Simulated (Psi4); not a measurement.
**C3H5NO (methoxyacetonitrile) at wB97X-V/cc-pVDZ**

Aim: the vertical singlet–triplet gap of C3H5NO (methoxyacetonitrile) at wB97X-V/cc-pVDZ, from 2 runs. 

The calculation is run with Psi4 1.11.

## (1) The molecule

The species is C3H5NO (10 atoms), meant as a singlet with charge 0. SMILES: `COCC#N`. Geometry: relaxed at PBE0-D4/def2-TZVP. This is one conformer, not always the lowest.

Bond lengths: C1–O2 1.406 Å, O2–C3 1.395 Å, C3–C4 1.459 Å, C4–N5 1.148 Å, C1–H6 1.098 Å, C1–H7 1.089 Å, C1–H8 1.098 Å, C3–H9 1.101 Å, C3–H10 1.101 Å. Some angles: C1–O2–C3 111.6°, O2–C3–C4 109.6°, C3–C4–N5 178.2°, O2–C1–H6 111.4°, O2–C1–H7 107.0°, O2–C1–H8 111.4°, O2–C3–H9 111.7°, O2–C3–H10 111.7°, C4–C3–H9 108.2°, C4–C3–H10 108.2°.

## (2) The energy at wB97X-V/cc-pVDZ

File job.py:

```python
import psi4

psi4.set_memory(1600000000)
psi4.set_num_threads(1)
psi4.set_output_file('c3h5no.out', False)

molecule = psi4.geometry("""
0 1
C      0.002500    -0.162100    -1.509400
O      0.669600    -0.111300    -0.272700
C     -0.217300     0.116000     0.780100
C      0.518300     0.160200     2.039200
N      1.066300     0.200800     3.047400
H     -0.510800     0.783800    -1.727000
H      0.758500    -0.341100    -2.272200
H     -0.733400    -0.976600    -1.534700
H     -0.975100    -0.679200     0.851800
H     -0.753400     1.070000     0.660800
symmetry c1
""")

psi4.set_options({
    'basis': 'cc-pVDZ',
    'puream': True,
    'e_convergence': 1e-09,
    'd_convergence': 1e-08,
    'scf_type': 'pk',
    'dft_radial_points': 99,
    'dft_spherical_points': 590,
})

result = psi4.energy("wb97x-v")
print(f'wb97x-v energy: {result:.10f} Eh')
for k, v in sorted(psi4.core.scalar_variables().items()):
    print(f'{k:45s} {v:18.10f}')
```

On the command line:

```console
python job.py
```

c3h5no.out:

```text
[...]
  Running in c1 symmetry.
[...]
  Nuclear repulsion =  157.940046966713766
[...]
  Multiplicity = 1
[...]
  Nalpha       = 19
  Nbeta        = 19
[...]
    Number of basis functions: 95
[...]
   @RKS iter   1:  -247.05340871451736   -8.05322e-01   5.59744e-03 ADIIS/DIIS
[...]
   @RKS iter  13:  -247.19513912547336   -2.70006e-12   3.00900e-09 DIIS
[...]
    Orbital Energies [Eh]
    ---------------------
    Doubly Occupied:
       1A    -19.256537     2A    -14.427705     3A    -10.384646
       4A    -10.344727     5A    -10.322878     6A     -1.206202
       7A     -1.043282     8A     -0.908370     9A     -0.808599
      10A     -0.662272    11A     -0.630522    12A     -0.628700
      13A     -0.545338    14A     -0.540721    15A     -0.476053
      16A     -0.459400    17A     -0.446171    18A     -0.441702
      19A     -0.387607
[...]
  @RKS Final Energy:  -247.19513912547336
   => Energetics <=
    Nuclear Repulsion Energy =            157.9400469667137656
    One-Electron Energy =                -646.8940425321752627
    Two-Electron Energy =                 264.9425570974245261
    DFT Exchange-Correlation Energy =     -23.3350220738810314
    Empirical Dispersion Energy =           0.0000000000000000
    VV10 Nonlocal Energy =                  0.1513214164445982
    Total Energy =                       -247.1951391254733608
[...]
 Multipole Moments:
 ------------------------------------------------------------------------------------
     Multipole            Electronic (a.u.)      Nuclear  (a.u.)        Total (a.u.)
 ------------------------------------------------------------------------------------
 L = 1.  Multiply by 2.5417464519 to convert [e a0] to [Debye]
 Dipole X            :          2.7284149           -3.8613703           -1.1329554
 Dipole Y            :          0.2775739           -0.2842285           -0.0066546
 Dipole Z            :          5.7040939           -7.0790636           -1.3749697
 Magnitude           :                                                    1.7816212
[...]
```

On the terminal:

```text
wb97x-v energy: -247.1951391255 Eh
CURRENT ENERGY                                   -247.1951391255
CURRENT REFERENCE ENERGY                         -247.1951391255
DD SOLVATION ENERGY                                 0.0000000000
DFT FUNCTIONAL TOTAL ENERGY                      -247.1951391255
DFT TOTAL ENERGY                                 -247.1951391255
DFT VV10 ENERGY                                     0.1513214164
DFT XC ENERGY                                     -23.3350220739
GRID ELECTRONS ALPHA                               19.0000003480
GRID ELECTRONS BETA                                19.0000003480
GRID ELECTRONS TOTAL                               38.0000006961
NUCLEAR REPULSION ENERGY                          157.9400469667
ONE-ELECTRON ENERGY                              -646.8940425322
PCM POLARIZATION ENERGY                             0.0000000000
PE ENERGY                                           0.0000000000
SCF ITERATION ENERGY                             -247.1951391255
SCF ITERATIONS                                     13.0000000000
SCF TOTAL ENERGY                                 -247.1951391255
TWO-ELECTRON ENERGY                               264.9425570974
XC GRID RADIAL POINTS                              99.0000000000
XC GRID SPHERICAL POINTS                          590.0000000000
XC GRID TOTAL POINTS                           548969.0000000000
```

It took 5.4 min on 1 thread of Intel Xeon Platinum 8259CL at 2.50GHz (Skylake/Cascade Lake), shared host; peak memory 0.95 GiB.

## (3) The triplet

File run_ase.py:

```python
import numpy as np
from ase.calculators.psi4 import Psi4
from ase import Atoms

a = Atoms(['C', 'O', 'C', 'C', 'N', 'H', 'H', 'H', 'H', 'H'], positions=[
    [0.002500, -0.162100, -1.509400],
    [0.669600, -0.111300, -0.272700],
    [-0.217300, 0.116000, 0.780100],
    [0.518300, 0.160200, 2.039200],
    [1.066300, 0.200800, 3.047400],
    [-0.510800, 0.783800, -1.727000],
    [0.758500, -0.341100, -2.272200],
    [-0.733400, -0.976600, -1.534700],
    [-0.975100, -0.679200, 0.851800],
    [-0.753400, 1.070000, 0.660800],
])
calc = Psi4(atoms=a, method='wb97x-v', basis='cc-pVDZ', memory='1600MB', num_threads=1, charge=0, multiplicity=3, label='calc', reference='uks')
calc.psi4.set_options({'puream': True, 'e_convergence': 1e-09, 'd_convergence': 1e-08, 'scf_type': 'pk', 'dft_radial_points': 99, 'dft_spherical_points': 590, 'maxiter': 200})
a.calc = calc

print(f'energy: {a.get_potential_energy():.6f} eV')
```

On the command line:

```console
python run_ase.py
```

calc.dat:

```text
[...]
  Running in c1 symmetry.
[...]
  Nuclear repulsion =  157.940046966713766
[...]
  Multiplicity = 3
[...]
  Nalpha       = 20
  Nbeta        = 18
[...]
    Number of basis functions: 95
[...]
   @UKS iter   1:  -246.67235194248212   -4.24265e-01   6.77259e-03 ADIIS/DIIS
[...]
   @UKS iter  25:  -246.92412683529497   -9.80549e-12   2.54627e-09 DIIS
[...]
   @S^2 Observed:                2.012623468E+00
[...]
    Orbital Energies [Eh]
    ---------------------
    Alpha Occupied:
       1A    -19.398879     2A    -14.360773     3A    -10.384484
       4A    -10.381374     5A    -10.263904     6A     -1.318833
       7A     -0.997482     8A     -0.936800     9A     -0.850632
      10A     -0.705876    11A     -0.701850    12A     -0.688661
      13A     -0.577128    14A     -0.570953    15A     -0.534120
      16A     -0.508260    17A     -0.426917    18A     -0.420225
      19A     -0.396678    20A     -0.118499
    Alpha Virtual:
      21A      0.114450    22A      0.147048    23A      0.158103
      24A      0.176361    25A      0.189692    26A      0.194655
[...]
  @UKS Final Energy:  -246.92412683529497
   => Energetics <=
    Nuclear Repulsion Energy =            157.9400469667137656
    One-Electron Energy =                -646.1279563823144372
    Two-Electron Energy =                 264.4048577079259985
    DFT Exchange-Correlation Energy =     -23.2916335158458736
    Empirical Dispersion Energy =           0.0000000000000000
    VV10 Nonlocal Energy =                  0.1505583882255525
    Total Energy =                       -246.9241268352949703
[...]
 Multipole Moments:
 ------------------------------------------------------------------------------------
     Multipole            Electronic (a.u.)      Nuclear  (a.u.)        Total (a.u.)
 ------------------------------------------------------------------------------------
 L = 1.  Multiply by 2.5417464519 to convert [e a0] to [Debye]
 Dipole X            :          2.5938138           -3.8613703           -1.2675565
 Dipole Y            :          0.1386478           -0.2842285           -0.1455806
 Dipole Z            :          4.2754442           -7.0790636           -2.8036195
 Magnitude           :                                                    3.0802882
[...]
```

The script printed:

```text
energy: -6719.147734 eV
```

Wall time 10 min (1 thread of Intel Xeon Platinum 8259CL at 2.50GHz (Skylake/Cascade Lake), shared host); peak memory 0.97 GiB.

## (4) Summary of results

Level: wB97X-V/cc-pVDZ.

| quantity | value |
| --- | --- |
| singlet: total energy | -247.19514 Eh |
| singlet: dipole moment | 4.53 D |
| singlet: HOMO energy | -10.55 eV |
| singlet: LUMO energy | 2.79 eV |
| singlet: HOMO–LUMO gap | 13.34 eV |
| triplet: total energy | -246.92413 Eh |
| triplet: dipole moment | 7.83 D |
| triplet: HOMO energy (highest over α and β) | -3.22 eV |
| triplet: ⟨S²⟩ | 2.013 |
| vertical energy of the triplet above the singlet | 7.375 eV |

In words: At this shape the triplet lies 7.37 eV (712 kJ/mol) above the singlet.
